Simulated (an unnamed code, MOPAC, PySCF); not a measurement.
Pair of molecules: CH2O (SMILES C=O) (first 4 atoms) with CH2O (SMILES C=O); geometry from B3LYP-D3(BJ)/def2-TZVP.
(charge 0, multiplicity 1):
```xyz
8

C      0.43441    -0.15438    -0.13976
O     -0.14454     0.89753    -0.22197
H     -0.10029    -1.12087    -0.13962
H      1.53565    -0.21591    -0.08095
C     -0.07447     0.58478     2.86175
O      0.49219    -0.42184     2.52743
H     -0.23850     0.82416     3.92808
H     -0.45260     1.30862     2.11825
```

Monomers are frozen at their geometry in the pair; levels with a basis set take the counterpoise correction. Rows marked so take none.

Frozen-core correlation. Rows in 6-31G* carry no dispersion term and start afresh at each structure (6-31G* with six Cartesian d functions). The state reached by PM7 isn't checked; PM7 holds dispersion and hydrogen-bond terms.

The values were computed with the unnamed code with Gaussian orbitals; MOPAC for PM7 (differences of heats of formation); PySCF for 6-31G* rows, the dispersion terms.

```csv
level,interaction energy (meV)
PM7,-157.0
HF/aug-cc-pVDZ,-100.2
PBE/def2-TZVPPD,-167.4
PBE-D3(BJ)/def2-TZVPPD,-215.4
BP86/6-31G* (no counterpoise),-173.2
B3LYP/6-31G*,-106.6
B3LYP/6-31G* (no counterpoise),[?]
CAM-B3LYP-D4/def2-TZVPPD,-213.6
CCSD/aug-cc-pVTZ,-158.8
```

Task: What belongs in the gaps?

Result: 
- B3LYP/6-31G* (no counterpoise), interaction energy (meV): -192.1
